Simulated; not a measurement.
A made-up structure of C2HOS, doublet:

```
5
angstrom
O 1.3080 -1.6191 1.2597
C 0.6987 -0.8216 0.6614
C 0.1438 0.1602 0.0489
S -1.1736 0.4807 -0.8727
H 0.6613 -1.2663 1.6229
```

It is relaxed with PBE-D4/def2-SVP and then PBE0-D4/def2-TZVP. Atoms count as bonded within 1.22 times the sum of their covalent radii (H–H: 0.88 Å). The end point is not checked to be a true minimum.

(1) Does its bonding change? (A judgement: the text doesn't fix the answer.)

Answers

(1) The calculation gives: Yes. Formed: none; broken: C2–H5.

Where it ends: The first stage lowers the energy by 5.17 eV in 18 steps. It ends as C₂HOS ([OH][C][C][S]):
| atom | x (Å) | y (Å) | z (Å) |
| --- | --- | --- | --- |
| O1 | 1.3650 | -1.4195 | 1.2736 |
| C2 | 0.4878 | -0.7249 | 0.6327 |
| C3 | -0.1513 | -0.0379 | -0.1649 |
| S4 | -1.0691 | 0.8532 | -1.1354 |
| H5 | 1.0059 | -1.7370 | 2.1141 |

Labels in which every atom is bracketed show which atoms are joined, not bond orders.

For scale, one of the runs: PBE0-D4/def2-TZVP relaxation, 136 basis functions, launched by `dft run in.yaml --threads 2 --pin off --events-out ev --progress --plain --max-ram 4352MiB`. Hardware: 2 CPU threads of an Intel Xeon Platinum 8259CL, shared host. Wall time about 48 s.
